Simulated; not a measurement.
Compare A (`C=C/C=C\C`) with its isomer B (`C=C/C=C/C`).

Calculated with an electronic-structure code (gas phase, PBE0-D4/def2-TZVP geometries, no zero-point term in ΔE). CCSD(T)/CBS is the MP2 limit (def2-TZVPP, def2-QZVPP) plus CCSD(T) − MP2 in def2-TZVPP, frozen cores. Double bonds are as drawn, so ΔE can hold a change between cis and trans. Functionals use def2-TZVPP. B3LYP here is the variant with VWN-RPA as its local correlation; programs differ in this. One conformer a species, not always the lowest.

(1) Which isomer does CCSD(T)/CBS put lower? Give the gap. (Best estimate.)

(2) Give E(B) − E(A) in kJ/mol with B3LYP-D4, PBE0-D4, CCSD(T)/def2-TZVPP, LDA (SPW92), HF/def2-TZVPP, CCSD/def2-TZVPP, B2PLYP. (Estimate.)

(3) Does the order hold for the free energy at 298.15 K (harmonic terms from PBE0-D4)? (Estimate.)

Largest T1 diagnostic: 0.011.

Results:

(1) Computed: B, by 4.7 kJ/mol.

(2) The calculation gave: B3LYP-D4 -4.9, PBE0-D4 -5.0, CCSD(T)/def2-TZVPP -5.0, LDA (SPW92) -4.4, HF/def2-TZVPP -7.4, CCSD/def2-TZVPP -5.3, B2PLYP -5.7. None reverses the order clearly.

(3) The calculation gave: Yes: G(B) − G(A) = -4.6 kJ/mol, for one conformer each.

Leaving LDA and LC-ωPBE aside and taking each functional with its dispersion term where it has one, the values, not all of them listed here, spread over 1.2 kJ/mol, from r2SCAN-D4 to revPBE-D4.

Wall-clock times of runs on species here (13 atoms): revPBE-D4/def2-TZVPP single point (2 runs), 1.9 s each; PBE-D4/def2-TZVPP single point (2 runs), 2.2 to 2.4 s each; PBE0-D4/def2-TZVP relaxation (2 runs), 19 to 23 s each; CCSD(T)/def2-TZVPP single point (2 runs), 2.5 min each. They ran on 4 threads of Arm Neoverse V1 or Arm Neoverse V2 (where recorded). Some hosts were shared with other jobs. The program was a development build.
